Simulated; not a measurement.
The volume per atom in a series of structures.

Cell A: TaNO (P2₁/c), 12 atoms in the cell, k-point mesh 8×8×8 on the run's own vectors.
```xyz
12
Lattice="5.0032 0.0000 -0.0070 0.0000 5.0609 0.0000 -0.8740 0.0000 5.1466" Properties=species:S:1:pos:R:3 pbc="T T T"
Ta     0.8428     2.2986     3.6832
Ta     3.2863     2.7623     1.4564
Ta     2.8493     4.8290     4.0297
Ta     1.2798     0.2319     1.1099
N      1.3645     3.7655     5.0353
N      2.7646     1.2954     0.1043
N      2.3276     1.2351     2.6776
N      1.8015     3.8258     2.4620
O      0.0070     1.6451     1.7883
O      4.1221     3.4158     3.3513
O      4.5591     4.1756     0.7780
O     -0.4300     0.8853     4.3616
```

Cell B: TaNO (Pca2₁), 12 atoms in the cell; this is a structure built by hand that this text hasn't matched to a measured one, k-point mesh 8×8×8 on the run's own vectors.
```
TaNO
1.0
    0.00000     4.90203     0.00000
    0.00000     0.00000     5.03008
    5.15450     0.00000     0.00000
Ta O N
4 4 4
Cartesian
  0.14639   1.39397   1.20419
  5.00811   3.50806   3.71923
  2.72364   3.50806   1.20419
  2.43086   1.39397   3.71923
  1.91480   0.32211   0.61594
  3.23970   4.57992   3.13098
  4.49205   4.57992   0.61594
  0.66245   0.32211   3.13098
  1.19949   2.64801  -0.02942
  3.95501   2.25402   2.48562
  3.77674   2.25402  -0.02942
  1.37776   2.64801   2.48562
```

Cell C: TaNO (Imma), 6 atoms in the cell; this is a structure built by hand that this text hasn't matched to a measured one, k-point mesh 10×10×10 on the run's own vectors.
```xyz
6
Lattice="0.0000 -3.8346 0.0000 4.0791 0.0000 0.0000 -2.0396 1.9173 5.0545" Properties=species:S:1:pos:R:3 pbc="T T T"
Ta     2.0396    -2.8759     1.4151
Ta     0.0000     0.9586     3.6395
N      2.0396     0.9586     3.3910
O      2.0396    -0.9586     0.8298
N      0.0000    -2.8759     1.6635
O      0.0000    -0.9586     4.2247
```

Plane-wave PAW calculations with the program, its PAW set soft_1. Each column's cells are at rest at that level. Cells are local rest points, mostly with their start's symmetry. The meshes named are those of the closing points.

Values (Å³):

```csv
system,PBE,r2SCAN (own geometry)
A,10.86,10.66
B,10.59,10.39
C,13.18,12.92
```

With PBE the value is lowest for B and highest for C. With r2SCAN (own geometry) the value is lowest for B and highest for C.
